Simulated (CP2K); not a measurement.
**BH2O (SMILES [BH]O): ROBLYP/QZV2P-GTH (core potential, ngrids 4)**

What is the energy change on altering one bond length of BH2O at ROBLYP/QZV2P-GTH (core potential, ngrids 4)? 

Program for the calculation: CP2K 2026.2.

## 1. The system as given

BH2O has 4 atoms, charge 0, and is taken as a doublet. SMILES: `[BH]O`. Geometry: relaxed at PBE0-D4/def2-TZVP.

Bond lengths: B1–O2 1.333 Å, B1–H3 1.201 Å, O2–H4 0.961 Å. Angles: B1–O2–H4 114.6°, O2–B1–H3 121.0°.

## 2. Energy and gradient at ROBLYP/QZV2P-GTH (core potential, ngrids 4)

Contents of gas.inp:

```
&GLOBAL
   PROJECT_NAME gas
   RUN_TYPE ENERGY_FORCE
   PRINT_LEVEL MEDIUM
&END GLOBAL

&FORCE_EVAL
   METHOD Quickstep
   &DFT
      BASIS_SET_FILE_NAME GTH_BASIS_SETS
      POTENTIAL_FILE_NAME GTH_POTENTIALS
      CHARGE 0
      MULTIPLICITY 2
      ROKS T
      &QS
         METHOD GPW
         EPS_DEFAULT 1.0E-10
      &END QS
      &MGRID
         CUTOFF 450
         REL_CUTOFF 50
         NGRIDS 4
      &END MGRID
      &POISSON
         PERIODIC NONE
         POISSON_SOLVER MULTIPOLE
      &END POISSON
      &SCF
         SCF_GUESS ATOMIC
         EPS_SCF 1.0E-07
         MAX_SCF 50
         &OT ON
            MINIMIZER CG
            PRECONDITIONER FULL_SINGLE_INVERSE
            ROTATION T
         &END OT
         &OUTER_SCF
            EPS_SCF 1.0E-07
            MAX_SCF 10
         &END OUTER_SCF
      &END SCF
      &XC
         &XC_FUNCTIONAL
            &GGA_X_B88
            &END GGA_X_B88
            &GGA_C_LYP
            &END GGA_C_LYP
         &END XC_FUNCTIONAL
      &END XC
      &PRINT
         &MOMENTS
            PERIODIC F
            REFERENCE COM
            MAX_MOMENT 1
         &END MOMENTS
         &HIRSHFELD OFF
         &END HIRSHFELD
      &END PRINT
   &END DFT
   &SUBSYS
      &CELL
         ABC [angstrom] 9.1 8.9 8
         PERIODIC NONE
      &END CELL
      &COORD
         B      4.572950     4.024100     4.368300
         O      4.698750     5.054100     3.531400
         H      3.514850     3.477200     4.520300
         H      5.585150     5.422800     3.479700
      &END COORD
      &KIND B
         BASIS_SET QZV2P-GTH-q3
         POTENTIAL GTH-BLYP-q3
      &END KIND
      &KIND O
         BASIS_SET QZV2P-GTH-q6
         POTENTIAL GTH-BLYP-q6
      &END KIND
      &KIND H
         BASIS_SET QZV2P-GTH-q1
         POTENTIAL GTH-BLYP-q1
      &END KIND
   &END SUBSYS
   &PRINT
      &FORCES ON
      &END FORCES
   &END PRINT
&END FORCE_EVAL
```

Launch:

```console
$ OMP_NUM_THREADS=1 cp2k.psmp -i gas.inp -o gas.out
```

What it wrote:

```text
CP2K| version string:                                       CP2K version 2026.2
[...]
 GLOBAL| Method name                                                        CP2K
[...]
 GLOBAL| Run type                                                   ENERGY_FORCE
[...]
 DFT| Spin restricted open Kohn-Sham calculation                            ROKS
 DFT| Multiplicity                                                             2
[...]
 DFT| Charge                                                                   0
[...]
 FUNCTIONAL| GGA_X_B88:
[...]
 FUNCTIONAL| GGA_C_LYP:
[...]
 QS| Method:                                                                 GPW
[...]
 QS| Density cutoff [a.u.]:                                                225.0
[...]
 QS| Relative density cutoff [a.u.]:                                        25.0
[...]
                             - Atoms:                                          4
[...]
                             - Spherical basis functions:                     72
[...]
 Number of electrons:                                                          6
[...]
     1 OT CG       0.80E-01    2.0     0.20558161       -18.9628238895 -1.90E+01
[...]
    19 OT CG       0.11E+00    2.2     0.00000006       -19.9665131469 -2.06E-13
  *** SCF run converged in    19 steps ***
[...]
  Overlap energy of the core charge distribution:               0.00000358921768
  Self energy of the core charge distribution:                -50.52746340878705
  Core Hamiltonian energy:                                     14.95568147440321
  Hartree energy:                                              20.82023914211955
  Exchange-correlation energy:                                 -5.21497394388592
  Total energy:                                               -19.96651314693252
[...]
  Ideal and single determinant S**2 :                    0.750000       0.750000
[...]
                     Mulliken Population Analysis
 #  Atom  Element  Kind  Atomic population (alpha,beta) Net charge  Spin moment
       1     B        1         1.853678     0.923378     0.222944     0.930300
       2     O        2         3.285519     3.253078    -0.538597     0.032440
       3     H        3         0.532325     0.487847    -0.020172     0.044478
       4     H        3         0.328478     0.335697     0.335826    -0.007219
 # Total charge and spin        6.000000     5.000000     0.000000     1.000000
[...]
  Dipole moment [Debye]
    X=  0.1034596E+01 Y=  0.8289717E+00 Z= -0.3970841E+00  Total=      1.3839286
  Decoupling Energy:                                               0.0000891607
 ENERGY| Total FORCE_EVAL ( QS ) energy [hartree]            -19.966513146932613
 FORCES| Atomic forces [hartree/bohr]
 FORCES|   Atom     x               y               z               |f|
 FORCES|      1 -3.39894875E-03 -1.33255772E-02  1.02410911E-02   1.71465392E-02
 FORCES|      2 -8.75941774E-03  1.16221894E-02 -1.56143318E-02   2.13450239E-02
 FORCES|      3  1.46318247E-03  7.21036396E-04 -1.46775594E-04   1.63778494E-03
 FORCES|      4  1.01615012E-02  5.03732726E-03 -1.31277781E-03   1.14172746E-02
 FORCES| Sum    -5.33682798E-04  4.05497585E-03 -6.83279412E-03
 FORCES| Total atomic force                                       7.96333611E-03
[...]
```

Wall time 3.7 min (1 thread of Arm Neoverse V1, shared host); peak memory 0.84 GiB.

## 3. The distorted shape

Contents of run.inp:

```
&FORCE_EVAL
 METHOD QS
 &DFT
  BASIS_SET_FILE_NAME GTH_BASIS_SETS
  POTENTIAL_FILE_NAME GTH_POTENTIALS
  MULTIPLICITY 2
  ROKS T
  &QS
   METHOD GPW
   EPS_DEFAULT 1.0E-10
  &END QS
  &MGRID
   CUTOFF 450
   REL_CUTOFF 50
   NGRIDS 4
  &END MGRID
  &POISSON
   PERIODIC NONE
   POISSON_SOLVER MULTIPOLE
  &END POISSON
  &SCF
   SCF_GUESS ATOMIC
   EPS_SCF 1.0E-07
   MAX_SCF 50
   &OT
    MINIMIZER CG
    PRECONDITIONER FULL_SINGLE_INVERSE
    ROTATION T
   &END OT
   &OUTER_SCF
    EPS_SCF 1.0E-07
    MAX_SCF 10
   &END OUTER_SCF
  &END SCF
  &XC
   &XC_FUNCTIONAL
    &GGA_X_B88
    &END GGA_X_B88
    &GGA_C_LYP
    &END GGA_C_LYP
   &END XC_FUNCTIONAL
  &END XC
  &PRINT
   &MOMENTS
    PERIODIC F
    REFERENCE COM
    MAX_MOMENT 1
   &END MOMENTS
   &HIRSHFELD OFF
   &END HIRSHFELD
  &END PRINT
 &END DFT
 &SUBSYS
  &CELL
   ABC 9.1 9.3 8.3
   PERIODIC NONE
  &END CELL
  &COORD
   B      4.550934     4.043839     4.664767
   O      4.720766     5.434362     3.534934
   H      3.492833     3.496939     4.816766
   H      5.607166     5.803062     3.483234
  &END COORD
  &KIND B
   BASIS_SET QZV2P-GTH-q3
   POTENTIAL GTH-BLYP-q3
  &END KIND
  &KIND O
   BASIS_SET QZV2P-GTH-q6
   POTENTIAL GTH-BLYP-q6
  &END KIND
  &KIND H
   BASIS_SET QZV2P-GTH-q1
   POTENTIAL GTH-BLYP-q1
  &END KIND
 &END SUBSYS
 &PRINT
  &FORCES ON
  &END FORCES
 &END PRINT
&END FORCE_EVAL

&GLOBAL
 PROJECT run
 RUN_TYPE ENERGY_FORCE
 PRINT_LEVEL MEDIUM
&END GLOBAL
```

Launch:

```console
$ OMP_NUM_THREADS=1 cp2k.psmp -i run.inp > run.out 2>&1
```

What it wrote, shortened:

```text
CP2K| version string:                                       CP2K version 2026.2
[...]
 GLOBAL| Method name                                                        CP2K
[...]
 GLOBAL| Run type                                                   ENERGY_FORCE
[...]
 DFT| Spin restricted open Kohn-Sham calculation                            ROKS
 DFT| Multiplicity                                                             2
[...]
 DFT| Charge                                                                   0
[...]
 FUNCTIONAL| GGA_X_B88:
[...]
 FUNCTIONAL| GGA_C_LYP:
[...]
 QS| Method:                                                                 GPW
[...]
 QS| Density cutoff [a.u.]:                                                225.0
[...]
 QS| Relative density cutoff [a.u.]:                                        25.0
[...]
                             - Atoms:                                          4
[...]
                             - Spherical basis functions:                     72
[...]
 Number of electrons:                                                          6
[...]
     1 OT CG       0.80E-01    2.1     0.19688273       -19.0635432417 -1.91E+01
[...]
    29 OT CG       0.33E+00    2.1     0.00000008       -19.8992810230 -6.96E-13
  *** SCF run converged in    29 steps ***
[...]
  Overlap energy of the core charge distribution:               0.00000174787525
  Self energy of the core charge distribution:                -50.52746340878705
  Core Hamiltonian energy:                                     14.49524911606505
  Hartree energy:                                              21.21291764160910
  Exchange-correlation energy:                                 -5.07998611977067
  Total energy:                                               -19.89928102300832
[...]
  Ideal and single determinant S**2 :                    0.750000       0.750000
[...]
                     Mulliken Population Analysis
 #  Atom  Element  Kind  Atomic population (alpha,beta) Net charge  Spin moment
       1     B        1         1.817101     0.920737     0.262162     0.896364
       2     O        2         3.330342     3.265994    -0.596336     0.064348
[...]
  Dipole moment [Debye]
    X=  0.6594408E+00 Y= -0.7163145E+00 Z=  0.8154292E+00  Total=      1.2699974
  Decoupling Energy:                                               0.0002425478
 ENERGY| Total FORCE_EVAL ( QS ) energy [hartree]            -19.899281023008641
[...]
```

Wall time 4.4 min (1 thread of Arm Neoverse V1, shared host); peak memory 0.84 GiB.

## 4. Summary of results

At ROBLYP/QZV2P-GTH (core potential, ngrids 4):

| quantity | value |
| --- | --- |
| first shape: total energy | -19.96651 Eh |
| first shape: dipole moment | 1.38 D |
| first shape: ⟨S²⟩ | 0.750 |
| distorted shape: total energy | -19.89928 Eh |
| distorted shape: dipole moment | 1.27 D |
| distorted shape: ⟨S²⟩ | 0.750 |
| energy change with the B1–O2 bond stretched from 1.333 to 1.800 Å | 1.829 eV |

With the B1–O2 bond stretched from 1.333 to 1.800 Å the energy rises by 1.83 eV (42 kcal/mol). The first shape isn't relaxed at this level, so the change isn't measured from a minimum.
